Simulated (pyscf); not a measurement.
**Concerted two-bond exchange: F–W(F)(F)(F)(F)–SiH₃ (SMILES [F][W]([F])([F])([F])([F])[SiH3]) + H₂ (SMILES [H][H]) → F–WH(F)(F)(F)–F (SMILES [F][WH]([F])([F])([F])[F]) + SiH₄ (SMILES [SiH4])**

Gas phase, singlet surface, charge 0. Bonds broken: W2–Si8, H7–H9. Bonds formed: W2–H7, Si8–H9. PySCF, gas phase, ωB97X-D3(BJ)/def2-SVP geometries.

Transition state (Å):

```xyz
12

F      1.5889    -0.7453     0.5808
W      0.0258    -0.0270    -0.2301
F     -1.2029     0.6245    -1.5978
F      0.7736    -0.7444    -1.7683
F     -1.0101    -1.4817     0.2319
F      0.7508     1.6642    -0.1063
H     -0.0147     0.1799     1.5807
Si    -2.2641     1.2861     0.3775
H     -0.8012     0.5831     1.3307
H     -3.2601     0.3581    -0.1942
H     -2.0422     2.5948    -0.2687
H     -2.6072     1.5166     1.8170
```

One imaginary mode, 253i cm⁻¹; descent along it reached the two sides named.

```json
[
 {"bond": "W2–Si8", "change": "breaks", "reactant side (Å)": "2.550", "saddle": "2.7", "product side": "3.3"},
 {"bond": "H7–H9", "change": "breaks", "reactant side (Å)": "0.760", "saddle": "0.919", "product side": "1.836"},
 {"bond": "W2–H7", "change": "forms", "reactant side (Å)": "3.5", "saddle": "1.823", "product side": "1.680"},
 {"bond": "Si8–H9", "change": "forms", "reactant side (Å)": "3.7", "saddle": "1.882", "product side": "1.517"}
]
```

Electronic energies relative to the separated reactants (kJ/mol):

| level | barrier | reaction energy | reverse barrier |
|---|---|---|---|
| ωB97X-D3(BJ)/def2-TZVP | 48.5 | +21.7 | 26.9 |
| PBE/def2-TZVP | 33.0 | -6.6 | 39.6 |
| r²SCAN/def2-TZVP | 33.8 | -5.1 | 38.9 |
| B3LYP-D3(BJ)/def2-TZVP | 48.6 | -3.2 | 51.8 |
| PBE0-D3(BJ)/def2-TZVP | 27.9 | -2.9 | 30.8 |
| M06-2X/def2-TZVP | 46.2 | +6.8 | 39.4 |
| ωB97M-D3(BJ)/def2-TZVP | 39.2 | -9.4 | 48.6 |
| HF/def2-TZVP | 91.8 | -28.3 | 120.1 |

With ωB97M-D3(BJ)/def2-TZVP energies and thermal terms (ideal gas, 1 atm, RRHO with modes under 100 cm⁻¹ raised to 100, one conformer, R ln 2 for chiral ones without a mode under 150 cm⁻¹), in kJ/mol:

| T (K) | ΔH‡ | ΔG‡ | ΔH | ΔG |
|---|---|---|---|---|
| 298 | 49.5 | 88.5 | -2.3 | -8.5 |
| 600 | 44.0 | 130.5 | -9.9 | -11.6 |
| 900 | 41.9 | 174.3 | -14.3 | -11.3 |
| 1200 | 41.8 | 218.5 | -17.0 | -9.9 |

At the saddle there is also a short H–W contact that neither side keeps. This saddle turned up in a search for another step; its sides and bond changes are read from the two ends of the descent. One saddle was located; it need not be the lowest between these sides. Elements past Kr carry the def2 core potentials, without spin-orbit coupling.
